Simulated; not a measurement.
## Structure relaxation of K₄BeAs₂

Theory: DFT PBE, scalar-relativistic, plane waves, PAW. Cutoff 420 eV, Γ-centred k mesh, Gaussian smearing, no spin polarisation in the final step.

The start puts K₄BeAs₂ on the sites of a reported K2PdBr4 cell (P4/mmm, No. 123), with Be in place of Pd, As in place of K, K in place of Br, at a guessed volume.

```yaml
crystal:
  lattice:
    - [7.62381, 0.00000, 0.00000]
    - [0.00000, 7.62381, 0.00000]
    - [0.00000, 0.00000, 4.43393]
  atoms:
    - { symbol: K, position: [0.23323, 0.23323, 0.00000] }
    - { symbol: K, position: [0.76677, 0.23323, 0.00000] }
    - { symbol: K, position: [0.76677, 0.76677, 0.00000] }
    - { symbol: K, position: [0.23323, 0.76677, 0.00000] }
    - { symbol: Be, position: [0.00000, 0.00000, 0.00000] }
    - { symbol: As, position: [0.50000, 0.00000, 0.50000] }
    - { symbol: As, position: [0.00000, 0.50000, 0.50000] }
```

Cell and atoms relax at zero pressure; the relaxation can't lower the symmetry of the start. After a coarse first stage the cell is made exact in the group found at 0.06 Å.

Energies over the elements count from the elements' standard structures at the same level, with no empirical corrections.

Question: What does it relax into?

Answer: It keeps P4/mmm (No. 123), but not the shape of the type it started on. Conventional cell: a = 8.442 Å, c = 3.408 Å. Around K lie 1 Be at 3.10 Å, 2 K at 3.41 Å and 4 As at 3.44 Å (next K at 4.06 Å); Be has 4 K at 3.10 Å and 2 Be at 3.41 Å; As has 2 As at 3.41 Å and 8 K at 3.44 Å.

Space group P4/mmm (No. 123). a = 8.442 Å, b = 8.442 Å, c = 3.408 Å, α = 90.00°, β = 90.00°, γ = 90.00°
```tsv
atom	site	symmetry	x	y	z
K	4j	m.2m	0.2593	0.2593	0.0000
Be	1a	4/mmm	0.0000	0.0000	0.0000
As	2e	mmm.	0.5000	0.0000	0.5000
```

Question: What are its volume, energy, density and gap?

Answer: The volume per atom is 34.70 Å³, the density is 2.16 g/cm³ and the energy over the elements is 0.28 eV/atom. The gap on the 6×6×12 mesh is 0 eV (a metal).

The final run used a 6×6×12 mesh on its 7-atom cell and 0.10 eV smearing. The k mesh leaves about 4 meV/atom of noise in metals. A structure relaxed within its symmetry needn't be a true minimum.

Cost: 4 runs of about 5.9 core-minutes in all, on Arm Neoverse V2 (shared hosts).